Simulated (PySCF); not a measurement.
All of these have the formula C5H9N. Computed, not measured: TDDFT CAM-B3LYP/def2-SVPD, vertical, gas phase, core orbitals frozen in the response in PySCF 2.14.0, density-fitted response routines. Geometries: GFN2-xTB; one conformer of each isolated species. Triplets are in the Tamm–Dancoff approximation. 'Strongest' means the level of largest summed f among the lowest 8 singlets; it needn't be the same kind of state in each.

**Question.** Rank by computed energy of the strongest computed level, highest first.
A. `C#C[C@H](C)NC`
B. `NC[C@H]1[C@H]2C[C@@H]12`
C. `C#CC[C@H](C)N`
D. `N=C1CCCC1`
E. `C#CCN(C)C`

**Answer.** D (7.76 eV), C (7.59 eV), A (7.36 eV), B (7.15 eV), E (6.13 eV).

```json
{"SMILES": "N=C1CCCC1", "strongest (eV)": "7.76", "S1 (eV)": "5.18", "LUMO (eV)": "1.11", "T1 (eV)": "4.49", "gap (eV)": "9.59", "S1 mainly": "H→L (93%)"}
{"SMILES": "C#CC[C@H](C)N", "strongest (eV)": "7.59", "S1 (eV)": "6.56", "LUMO (eV)": "1.33", "T1 (eV)": "5.54", "gap (eV)": "9.76", "S1 mainly": "H→L (74%)"}
{"SMILES": "C#C[C@H](C)NC", "strongest (eV)": "7.36", "S1 (eV)": "6.29", "LUMO (eV)": "1.34", "T1 (eV)": "5.47", "gap (eV)": "9.44", "S1 mainly": "H→L (77%)"}
{"SMILES": "NC[C@H]1[C@H]2C[C@@H]12", "strongest (eV)": "7.15", "S1 (eV)": "6.24", "LUMO (eV)": "1.48", "T1 (eV)": "5.97", "gap (eV)": "9.39", "S1 mainly": "H→L (71%)"}
{"SMILES": "C#CCN(C)C", "strongest (eV)": "6.13", "S1 (eV)": "6.13", "LUMO (eV)": "1.32", "T1 (eV)": "5.50", "gap (eV)": "9.14", "S1 mainly": "H→L (85%)"}
```

H and L stand for HOMO and LUMO.

Run times: 5 timed runs behind this (TDDFT CAM-B3LYP/def2-SVPD; inputs of 15 atoms) took 30 to 37 s of wall time each (median 32 s), on one thread of Arm Neoverse V1 (where recorded). Some hosts were shared, so the times are rough.
